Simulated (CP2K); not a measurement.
**HF/STO-3G run of C2F3N (cyanotrifluoromethane)**

Aim: the vertical ionisation energy of C2F3N (cyanotrifluoromethane) at HF/STO-3G, from 2 runs. 

Program for the calculation: CP2K 2026.2.

4 further runs of the same task are left out: 4 that didn't finish.

## 1. The system as given

The species is C2F3N (6 atoms), meant as a singlet with charge 0. As SMILES, `N#CC(F)(F)F`. Geometry: relaxed at PBE0-D4/def2-TZVP.

Bond lengths: N1–C2 1.146 Å, C2–C3 1.481 Å, C3–F4 1.326 Å, C3–F5 1.326 Å, C3–F6 1.326 Å. Angles: N1–C2–C3 180.0°, C2–C3–F4 110.1°, C2–C3–F5 110.1°, C2–C3–F6 110.1°, F4–C3–F5 108.8°, F4–C3–F6 108.8°, F5–C3–F6 108.8°.

## 2. A single-point energy at HF/STO-3G

mol.inp

```
&GLOBAL
  PROJECT mol
  RUN_TYPE ENERGY
  PRINT_LEVEL MEDIUM
&END GLOBAL

&FORCE_EVAL
  METHOD Quickstep
  &DFT
    BASIS_SET_FILE_NAME ./sto_3g.basis
    POTENTIAL_FILE_NAME POTENTIAL
    &QS
      METHOD GAPW
      EPS_DEFAULT 1.0E-10
    &END QS
    &MGRID
      CUTOFF 280
      REL_CUTOFF 50
      NGRIDS 4
    &END MGRID
    &POISSON
      PERIODIC NONE
      POISSON_SOLVER MULTIPOLE
    &END POISSON
    &SCF
      SCF_GUESS ATOMIC
      EPS_SCF 1.0E-07
      MAX_SCF 150
      ADDED_MOS 10
      &DIAGONALIZATION
        ALGORITHM STANDARD
      &END DIAGONALIZATION
      &MIXING
        METHOD DIRECT_P_MIXING
        ALPHA 0.4
      &END MIXING
    &END SCF
    &XC
      &XC_FUNCTIONAL NONE
      &END XC_FUNCTIONAL
      &HF
        FRACTION 1
        &SCREENING
          EPS_SCHWARZ 1.0E-10
        &END SCREENING
        &MEMORY
          MAX_MEMORY 1050
        &END MEMORY
      &END HF
    &END XC
    &PRINT
      &MOMENTS
        PERIODIC F
        REFERENCE COM
        MAX_MOMENT 1
      &END MOMENTS
      &MO ON
        ENERGIES T
        OCCUPATION_NUMBERS T
        NDIGITS 6
        &EACH
          QS_SCF 0
        &END EACH
        ADD_LAST NUMERIC
      &END MO
      &LOWDIN ON
      &END LOWDIN
      &HIRSHFELD OFF
      &END HIRSHFELD
      &MO_MOLDEN ON
        NDIGITS 8
      &END MO_MOLDEN
    &END PRINT
  &END DFT
  &SUBSYS
    &CELL
      ABC 9.3 9.9 9
      PERIODIC NONE
    &END CELL
    &COORD
      N      5.819050     3.480050     5.492500
      C      5.283150     4.374550     5.016800
      C      4.590550     5.530750     4.401800
      F      3.480950     5.129350     3.796700
      F      5.378450     6.112150     3.507500
      F      4.271750     6.419950     5.332600
    &END COORD
    &KIND N
      BASIS_SET STO-3G
      POTENTIAL ALL
      LEBEDEV_GRID 194
      RADIAL_GRID 100
    &END KIND
    &KIND C
      BASIS_SET STO-3G
      POTENTIAL ALL
      LEBEDEV_GRID 194
      RADIAL_GRID 100
    &END KIND
    &KIND F
      BASIS_SET STO-3G
      POTENTIAL ALL
      LEBEDEV_GRID 194
      RADIAL_GRID 100
    &END KIND
  &END SUBSYS
&END FORCE_EVAL
```

On the command line:

```bash
$ OMP_NUM_THREADS=1 cp2k.psmp -i mol.inp -o mol.out
```

What it wrote, cut to the lines that bear on the results:

```text
CP2K| version string:                                       CP2K version 2026.2
[...]
 GLOBAL| Method name                                                        CP2K
[...]
 GLOBAL| Run type                                                         ENERGY
[...]
 *** WARNING in qs_environment.F:2210 :: More added MOs requested than     ***
 *** available. The full set of unoccupied MOs will be used. Use           ***
 *** 'ADDED_MOS -1' to always use all available MOs and to get rid of this ***
[...]
 DFT| Spin restricted Kohn-Sham (RKS) calculation                            RKS
 DFT| Multiplicity                                                             1
[...]
 DFT| Charge                                                                   0
[...]
 QS| Method:                                                                GAPW
[...]
 QS| Density cutoff [a.u.]:                                                140.0
[...]
 QS| Relative density cutoff [a.u.]:                                        25.0
[...]
                             - Atoms:                                          6
[...]
                             - Spherical basis functions:                     30
[...]
 Number of electrons:                                                         46
[...]
     1 P_Mix/Diag. 0.40E+00    0.7     1.43723531      -422.8533087744 -4.23E+02
[...]
    18 DIIS/Diag.  0.53E-07    0.2     0.00000002      -422.6262687976  1.71E-13
  *** SCF run converged in    18 steps ***
[...]
  Overlap energy of the core charge distribution:               0.00003424158602
  Self energy of the core charge distribution:               -419.71523903568158
  Core Hamiltonian energy:                                    -32.19346241847209
  Hartree energy:                                              69.01932083495468
  Exchange-correlation energy:                                  0.00000000000000
  Hartree-Fock Exchange energy:                               -47.68105094472853
[...]
                     Mulliken Population Analysis
 #  Atom  Element  Kind  Atomic population                           Net charge
       1     N        1          7.136245                             -0.136245
       2     C        2          5.957115                              0.042885
       3     C        2          5.496556                              0.503444
       4     F        3          9.136704                             -0.136704
       5     F        3          9.136694                             -0.136694
       6     F        3          9.136686                             -0.136686
 # Total charge                             46.000000                  0.000000
[...]
  Dipole moment [Debye]
    X= -0.6590115E+00 Y=  0.1099275E+01 Z= -0.5855202E+00  Total=      1.4090901
 ENERGY| Total FORCE_EVAL ( QS ) energy [hartree]           -422.626268797632179
[...]
```

Run time: 4.8 s. Hardware: 1 thread of Arm Neoverse V1, shared host; peak memory 0.44 GiB.

## 3. The doublet cation

molecule.xyz

```xyz
6

N      1.022100    -1.705100     0.893500
C      0.486200    -0.810600     0.417800
C     -0.206400     0.345600    -0.197200
F     -1.316000    -0.055800    -0.802300
F      0.581500     0.927000    -1.091500
F     -0.525200     1.234800     0.733600
```

job.inp

```
&GLOBAL
    PROJECT_NAME job
    RUN_TYPE ENERGY
    PRINT_LEVEL MEDIUM
&END GLOBAL
&FORCE_EVAL
    METHOD Quickstep
    &DFT
        BASIS_SET_FILE_NAME ./sto_3g.basis
        POTENTIAL_FILE_NAME POTENTIAL
        CHARGE 1
        MULTIPLICITY 2
        UKS T
        &QS
            METHOD GAPW
            EPS_DEFAULT 1.0E-10
        &END QS
        &MGRID
            CUTOFF 280
            REL_CUTOFF 50
            NGRIDS 4
        &END MGRID
        &POISSON
            PERIODIC NONE
            POISSON_SOLVER MULTIPOLE
        &END POISSON
        &SCF
            SCF_GUESS ATOMIC
            EPS_SCF 1.0E-06
            MAX_SCF 40
            &OT ON
                MINIMIZER CG
                PRECONDITIONER FULL_SINGLE_INVERSE
                LINESEARCH 3PNT
            &END OT
            &OUTER_SCF
                EPS_SCF 1.0E-06
                MAX_SCF 10
            &END OUTER_SCF
        &END SCF
        &XC
            &XC_FUNCTIONAL NONE
            &END XC_FUNCTIONAL
            &HF
                FRACTION 1
                &SCREENING
                    EPS_SCHWARZ 1.0E-10
                    SCREEN_ON_INITIAL_P F
                &END SCREENING
                &INTERACTION_POTENTIAL
                    POTENTIAL_TYPE COULOMB
                &END INTERACTION_POTENTIAL
                &MEMORY
                    MAX_MEMORY 1050
                &END MEMORY
            &END HF
        &END XC
        &PRINT
            &MOMENTS
                PERIODIC F
                REFERENCE COM
                MAX_MOMENT 1
            &END MOMENTS
            &MO_CUBES
                NLUMO 1
                NHOMO -1
                WRITE_CUBE F
            &END MO_CUBES
            &LOWDIN ON
            &END LOWDIN
            &HIRSHFELD OFF
            &END HIRSHFELD
        &END PRINT
    &END DFT
    &SUBSYS
        &CELL
            ABC [angstrom] 9.3 9.9 9
            PERIODIC NONE
        &END CELL
        &TOPOLOGY
            COORD_FILE_NAME molecule.xyz
            COORD_FILE_FORMAT XYZ
            &CENTER_COORDINATES
            &END CENTER_COORDINATES
        &END TOPOLOGY
        &KIND N
            BASIS_SET STO-3G
            POTENTIAL ALL
            LEBEDEV_GRID 194
            RADIAL_GRID 100
        &END KIND
        &KIND C
            BASIS_SET STO-3G
            POTENTIAL ALL
            LEBEDEV_GRID 194
            RADIAL_GRID 100
        &END KIND
        &KIND F
            BASIS_SET STO-3G
            POTENTIAL ALL
            LEBEDEV_GRID 194
            RADIAL_GRID 100
        &END KIND
    &END SUBSYS
&END FORCE_EVAL
```

On the command line:

```bash
$ OMP_NUM_THREADS=1 cp2k.psmp -i job.inp > job.out 2>&1
```

What it wrote, cut to the lines that bear on the results:

```text
CP2K| version string:                                       CP2K version 2026.2
[...]
 GLOBAL| Method name                                                        CP2K
[...]
 GLOBAL| Run type                                                         ENERGY
[...]
 DFT| Spin unrestricted (spin-polarized) Kohn-Sham calculation               UKS
 DFT| Multiplicity                                                             2
[...]
 DFT| Charge                                                                   1
[...]
 QS| Method:                                                                GAPW
[...]
 QS| Density cutoff [a.u.]:                                                140.0
[...]
 QS| Relative density cutoff [a.u.]:                                        25.0
[...]
                             - Atoms:                                          6
[...]
                             - Spherical basis functions:                     30
[...]
 Number of electrons:                                                         23
[...]
     1 OT CG       0.64E-01    0.7     0.46075652      -386.4790165035 -3.86E+02
[...]
    11 OT CG       0.12E-01    0.3     0.00000065      -422.2061584534 -2.75E-11
  *** SCF run converged in    11 steps ***
[...]
  Overlap energy of the core charge distribution:               0.00003424158602
  Self energy of the core charge distribution:               -419.71523903568158
  Core Hamiltonian energy:                                    -34.64674029879454
  Hartree energy:                                              71.12495761642946
  Exchange-correlation energy:                                  0.00000000000000
  Hartree-Fock Exchange energy:                               -46.92507186126969
[...]
  Dipole moment [Debye]
    X= -0.1466262E+01 Y=  0.3296958E+01 Z=  0.1574638E+01  Total=      3.9369197
[...]
 HOMO - LUMO gap [eV] :   10.613280
 ENERGY| Total FORCE_EVAL ( QS ) energy [hartree]           -422.206158453441617
[...]
```

Wall time 4.9 min (1 thread of Arm Neoverse V1, shared host); peak memory 0.46 GiB.

## 4. Summary of results

At HF/STO-3G:

| quantity | value |
| --- | --- |
| singlet C2F3N: total energy | -422.62627 Eh |
| singlet C2F3N: dipole moment | 1.41 D |
| singlet C2F3N: HOMO energy | -12.57 eV |
| singlet C2F3N: LUMO energy | 8.17 eV |
| singlet C2F3N: HOMO–LUMO gap | 20.73 eV |
| doublet cation: total energy | -422.20616 Eh |
| doublet cation: HOMO energy (highest over α and β) | -19.31 eV |
| doublet cation: LUMO energy (lowest over α and β) | -8.85 eV |
| doublet cation: ⟨S²⟩ | 0.835 |
| vertical ionisation energy (to the doublet cation) | 11.432 eV |

The vertical ionisation energy comes to 11.43 eV (264 kcal/mol). −ε(HOMO) before ionisation, 12.57 eV, is 1.13 eV above this ionisation energy. In a minimal basis such a difference can be off by several eV, whatever the method.
